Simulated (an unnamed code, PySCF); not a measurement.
Gas-phase enthalpy of formation at 298 K, by the atomisation route, of CC(C)CCO (SMILES; C5H12O). Each molecule is optimised on its own at B3LYP-D3(BJ)/def2-TZVP (unnamed code), one conformer each, not searched for the lowest. Valence correlation only, unless marked. Open shells are spin-unrestricted. No spin-orbit coupling. Non-relativistic. CBS(X,Y): correlation extrapolated as X^-3; Hartree-Fock from the larger set. Thermal terms are rigid-rotor harmonic-oscillator values from B3LYP-D3(BJ) frequencies (PySCF) at 298.15 K and 1 atm. 1 Eh = 627.5095 kcal/mol.

| species | count | E, CCSD(T)/CBS(cc-pVTZ,cc-pVQZ) (unnamed code) (Eh) | E, PBE/def2-TZVPD (unnamed code) (Eh) | measured ΔHf at 0 K (kcal/mol) | H(298) - H(0) of the element (kcal/mol) |
|---|---|---|---|---|---|
| CC(C)CCO | 1 | -272.64739 | -272.71684 | - | - |
| C atom | 5 | -37.78949 | -37.79605 | 169.98 | 0.25 |
| H atom | 12 | -0.49995 | -0.49962 | 51.63 | 1.01 |
| O atom | 1 | -75.00383 | -75.01069 | 58.99 | 1.04 |

Molecule: zero-point energy 103.36, H(298) - H(0) 5.70 kcal/mol. The route leaves out scalar relativity and anharmonic zero-point terms, the atoms' spin-orbit terms, and in the frozen-core level the core correlation. Atomic data: G2/97 table in ASE.

Measured: -71.9 kcal/mol (CRC Handbook, as tabulated in the package chemicals). This is an older compilation, not checked against later work.

Question: Work out De, D0 and ΔHf at 0 and 298 K at both levels, and their errors against the measured value.

Answer: 
The atoms' values sum to 1528.45 (0 K) and 14.41 (thermal), in kcal/mol.
- CCSD(T)/CBS(cc-pVTZ,cc-pVQZ): De = 1692.21; D0 = 1692.21 - 103.36 = 1588.85; ΔHf(0 K) = 1528.45 - 1588.85 = -60.40; ΔHf(298 K) = -60.40 + 5.70 - 14.41 = -69.11; error +2.8.
- PBE/def2-TZVPD: De = 1713.39; D0 = 1713.39 - 103.36 = 1610.03; ΔHf(0 K) = 1528.45 - 1610.03 = -81.58; ΔHf(298 K) = -81.58 + 5.70 - 14.41 = -90.29; error -18.4.
